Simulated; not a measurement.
Species: C2H4N, charge 0, doublet. C2H4N (SMILES C1[N]C1, doublet).
B3LYP-D3(BJ)/def2-TZVP minimum from the program:
```xyz
7

C     -0.0055    -0.3400     0.7380
N      0.0239     0.9117    -0.0030
C     -0.0125    -0.3447    -0.7357
H     -0.9209    -0.5404     1.2869
H     -0.9331    -0.5486    -1.2745
H      0.9033    -0.5884     1.2783
H      0.8910    -0.5965    -1.2831
```
Charge 0, spin multiplicity 2.

Quantity: atomisation energy (electronic, to ground-state atoms), in kJ/mol. Radicals and triplets start from unrestricted determinants; spin-orbit coupling is neglected. CBS(X,Y): correlation extrapolated as X^-3, Hartree-Fock from the larger set. A bracket is a step between two methods taken in the basis named. Functionals run without relativity, which enters their misses. '+ core + X2C': CCSD(T) terms for core correlation (cc-pwCVTZ) and scalar relativity (cc-pVTZ-DK). Where a partner has so few electrons that a lower coupled-cluster level is exact, that level stands in.

CCSD(T)/CBS(aug-cc-pVTZ,aug-cc-pVQZ) + [CCSDT(Q) - CCSD(T)]/aug-cc-pVDZ + core + X2C gives 2590.6 kJ/mol.

### Question
What does PBE/def2-TZVPD give here, and how do the other levels compare?

### Answer
PBE gives 2690.1 kJ/mol, 99.5 kJ/mol above it. Differences of the others: B3LYP/def2-TZVPD 8.2; wB97M-V/def2-TZVPD 13.2; CCSD(T)/CBS(cc-pVTZ,cc-pVQZ) + core + X2C -3.2 kJ/mol. Nearer than PBE: B3LYP/def2-TZVPD, wB97M-V/def2-TZVPD, CCSD(T)/CBS(cc-pVTZ,cc-pVQZ) + core + X2C.
